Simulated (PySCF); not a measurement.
Donors bound to In(Cl)3. Isolated molecules, 0 K electronic values unless said otherwise. One relaxed conformer stands for each flexible species; it need not be the lowest. Strings in code marks are SMILES.

All values below come from B3LYP-D3(BJ)/def2-TZVP // B3LYP-D3(BJ)/def2-SVP in PySCF. All candidates: neutral, multiplicity 1. B3LYP has the VWN-RPA correlation part, as in Gaussian. Delta-SCF ions had no search for a lower state. Excitations are Tamm–Dancoff values on a coarser integration grid. The basis has no diffuse functions, so Rydberg states are missing or too high.

```json
{
  "T1 excitation (TDA)": "6.32 eV",
  "vertical ionisation energy (Delta-SCF)": "12.20 eV",
  "HOMO–LUMO gap": "9.63 eV"
}
```

Which member has these values?
A. `COC`
B. `c1ccncc1`
C. [In(Cl)3(CH3OH)]
D. `CC#N`

D, `CC#N`. The others give `c1ccncc1`: 4.11 eV, 9.50 eV, 6.10 eV; `COC`: 6.88 eV, 9.95 eV, 8.22 eV; [In(Cl)3(CH3OH)]: 4.59 eV, 10.61 eV, 5.99 eV
